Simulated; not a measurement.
Intended: C3H4, charge -1, doublet, at the geometry of the source list (a state made from the parent by changing its charge; the spin is typed, not shown lowest) (a gas-phase anion, which may not be bound at this level), MP2/6-31G.

The program was given this input:
Input:
```yaml
crystal:
  periodic: [false, false, false]
  atoms:
    - {symbol: C, position_ang: [-0.93900000, -0.09200000, -0.12490000]}
    - {symbol: C, position_ang: [0.48700000, 0.04770000, 0.06480000]}
    - {symbol: C, position_ang: [1.66740000, 0.16340000, 0.22180000]}
    - {symbol: H, position_ang: [-1.14820000, -0.96760000, -0.73910000]}
    - {symbol: H, position_ang: [-1.05819000, 0.17347000, -0.27394000]}
    - {symbol: H, position_ang: [-1.43260000, -0.20900000, 0.83960000]}
    - {symbol: H, position_ang: [2.70170000, 0.26470000, 0.35940000]}
basis:
  gaussian:
    orbitals: 6-31G
total_charge: -1
magnetization: {spin_polarized: true, initial_magnetization: 1}
correlation: {method: mp2}
```

Output, abridged:

```
Functional definition: HF
508 factors; integrals over basis functions are off by at most 1.9e-4 eV
mean field evaluation 1: about -3064.0141 eV, gradient 1.9e1 eV
mean field evaluation 2: about -3064.0234 eV, gradient 1.9e1 eV
mean field evaluation 4: about -3066.1335 eV, gradient 1.9e0 eV
mean field evaluation 8: about -3066.2868 eV, gradient 5.0e-1 eV
mean field evaluation 16: about -3066.3244 eV, gradient 1.4e-2 eV
mean field evaluation 32: about -3066.5005 eV, gradient 1.8e-5 eV
mean field evaluation 64: about -3066.4743 eV, gradient 1.9e-1 eV
mean field -3066.50053878 eV, -112.6918162514 hartree, gradient 9.0e-7 eV, S^2 0.762141; 7 other end points of the search recorded, 0 dependent functions left out
3 core orbitals not correlated
reference -3066.50053878 eV, -112.6918162514 hartree; 9, 8 occupied and 23, 24 virtual orbitals, 508 factors
second order -6.63416147 eV of doubles, -0.00000000 eV of singles
Total energy: -3073.13470025 eV, -112.9356171885 hartree
```

Q: Diagnose this run.

A: Two atoms were placed far too close. The run ends without an error, but with the wrong result: -112.93562 Eh against -115.87887 Eh for the correct input (2.94 Eh). Mend: move them back to a bonding distance.
```diff
-    - {symbol: H, position_ang: [-1.05819000, 0.17347000, -0.27394000]}
+    - {symbol: H, position_ang: [-1.33630000, 0.79290000, -0.62170000]}
```
